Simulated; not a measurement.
Z-matrix (Å, degrees):
```
C
C 1 1.530
F 1 1.370 2 118.0
C 1 1.517 2 88.2 3 120.7
H 1 1.094 2 112.3 3 -127.5
C 2 1.545 1 87.2 3 -143.3
H 2 1.091 1 110.3 3 -31.2
H 2 1.088 1 117.8 3 95.7
F 4 1.370 1 117.8 2 143.7
H 4 1.094 1 110.8 2 -90.4
H 6 1.088 2 118.5 1 142.7
H 6 1.091 2 111.7 1 -88.4
```

Total charge 0; spin multiplicity 1.

(1) List the r2SCAN/def2-TZVPP orbital energies in eV. (Estimate.)

Answers

(1) Computed: Occupied: -666.07, -666.07, -275.37, -275.36, -273.55, -273.54, -31.74, -31.58, -22.92, -17.52, -17.52, -15.21, -13.73, -13.66, -12.06, -11.96, -11.22, -10.81, -10.04, -9.76, -9.29, -8.22, -7.95, -7.56. Lowest empty: 0.80, 1.18, 2.08, 2.28, 3.11, 3.37, 3.75, 3.81.
